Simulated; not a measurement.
in.yaml

```yaml
crystal:
  periodic: [false, false, false]
  atoms:
    - {symbol: Ge, position_ang: [0.000000, 0.000000, 0.000000]}
    - {symbol: Ga, position_ang: [0.000000, 0.000000, 3.008000]}
basis:
  gaussian: {orbitals: STO-3G}
magnetization: {spin_polarized: false, initial_magnetization: 3}
correlation: {active_space: {ras: {orbitals: [2, 3, 3], electrons: 7, max_holes: 2, max_particles: 2}, fixed_orbitals: true}}
```

```sh
$ dft run in.yaml --threads 1 --pin off --events-out ev --progress --plain --max-ram 2393MiB
```

Output:

```
340 factors; integrals over basis functions are off by at most 8.8e-5 eV
mean field evaluation 1: about -107550.1706 eV, gradient 4.0e0 eV
mean field evaluation 2: about -107550.1744 eV, gradient 4.0e0 eV
mean field evaluation 4: about -107550.5547 eV, gradient 2.2e0 eV
mean field evaluation 8: about -107550.7080 eV, gradient 3.6e-1 eV
mean field evaluation 16: about -107556.4639 eV, gradient 3.0e-1 eV
mean field evaluation 32: about -107554.1069 eV, gradient 7.1e0 eV
mean field evaluation 64: about -107553.7076 eV, gradient 1.2e1 eV
mean field evaluation 96: about -107556.2211 eV, gradient 7.4e-5 eV
mean field evaluation 128: about -107555.9639 eV, gradient 4.1e0 eV
mean field evaluation 160: about -107556.4717 eV, gradient 4.6e-3 eV
mean field evaluation 192: about -107550.7086 eV, gradient 1.3e-2 eV
mean field evaluation 224: about -107551.4949 eV, gradient 8.0e-2 eV
mean field -107556.47357078 eV, -3952.6274993298 hartree, gradient 1.4e-6 eV, S^2 3.750000; 23 other end points of the search recorded, 0 dependent functions left out
reference -107556.47357078 eV, -3952.6274993298 hartree; 33, 30 occupied and 3, 6 virtual orbitals, 340 factors
state -107557.57226055 eV, -3952.6678754342 hartree
Total energy: -107557.57226055 eV, -3952.6678754342 hartree
```

Ran on 1 thread of Arm Neoverse V2, shared host: 6.5 s wall, 0.18 GiB peak host memory.
